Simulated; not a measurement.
Basis-set extrapolation for C$_{6}$H$_{10}$ (`CC1CC=CC1`) (PBE0-D4/def2-TZVP geometry, frozen core). Multiplicity 1, RHF reference.

```csv
,def2-TZVPP,def2-QZVPP
HF,-233.098217,-233.108692
MP2 correlation,-1.007340,-1.069801
CCSD(T) correlation,-1.106240,not run
```

Energies in hartree. Use E(X) = E(∞) + A·exp(−7.88·√X) for Hartree–Fock and E(X) = E(∞) + B·X^(−2.97) for correlation, with X = 3 and 4, and add CCSD(T) minus MP2 of the smaller set to the MP2 limit.

**Question.** What is the CCSD(T) energy at the basis-set limit?

**Answer.** HF limit: -233.108692 + (-0.010475) × 0.13774 = -233.11013. MP2 limit: -1.069801 + (-0.062461) × 0.74074 = -1.11607. Higher-order term: -1.106240 − (-1.007340) = -0.09890. Total: -234.32510 hartree, 3.28 eV below CCSD(T)/def2-TZVPP.

Wall time of a run on this molecule: PBE0-D4/def2-TZVP vibrational analysis, 90 s. It ran on one NVIDIA H100 GPU, with 2 threads of AMD EPYC 7R13. Shared host and GPU; development build.
